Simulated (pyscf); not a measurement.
Structures and frequencies: ωB97X-D3(BJ)/def2-SVP in PySCF.

How much does it cost (ΔH, 298 K, ωB97M-D3(BJ)/def2-TZVP) to split H₃C–O–Re(=O)=O (SMILES C[O][Re](=[O])=[O]) [singlet] at its C–O bond into CH₃• + [O=Re(=O)=O]•?

C–O to CH₃• + [O=Re(=O)=O]•: 53.2 kcal/mol. The 7 functionals that were run give +39.4 (r²SCAN) to +54.4 kcal/mol (M06-2X). The cut oxygen becomes a third Re=O oxo group, so ReO₃ is not drawn as an oxygen-centred radical. The reactant, formally d² Re(V), was taken as a closed-shell singlet; whether a triplet lies lower is not settled here. Other isomers of H₃C–O–Re(=O)=O [singlet], [O=Re(=O)=O]• were not searched in full and may lie lower. Open-shell species with a d-block atom are single-reference here; other states, and whether the spin sits on metal or ligand, were not checked. Elements past Kr carry the def2 core potentials, without spin-orbit coupling.
